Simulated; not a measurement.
The C1–H2 bond of CH3 (SMILES [CH3]) is stretched (multiplicity 2, the rest rigid).
Geometry at rest (charge 0, multiplicity 2):
```xyz
4

C      0.000     0.000     0.000
H      1.069    -0.146    -0.002
H     -0.661    -0.853     0.005
H     -0.408     0.999    -0.002
```

Cores are frozen in the correlated methods.

Programs: an electronic-structure code with Gaussian orbitals. Each number belongs to the level named beside it.

Energies above the point at 1.079 Å (the B3LYP-D3(BJ) bond length), FCI/6-31G (kcal/mol): 7.32 at 0.971 Å; 3.11 at 1.187 Å; 103.53 at 3.453 Å.

Problem. Take the last value as the depth D of a Morse curve D(1 − e^(−a(R − R₀)))², fit a and R₀ to the two near points, and test it at 1.457 and 1.888 Å.

Solution. 
With D = 103.5, both near points (counted from the curve's value at 1.079 Å) are met by a = 1.99 Å⁻¹ and R₀ = 1.090 Å, so k = 2Da² = 818 kcal/(mol Å²). The curve then gives 27.7 and 65.5 kcal/mol; the level itself gives 28.2 and 69.6, so Morse is off by -0.5 and -4.2.
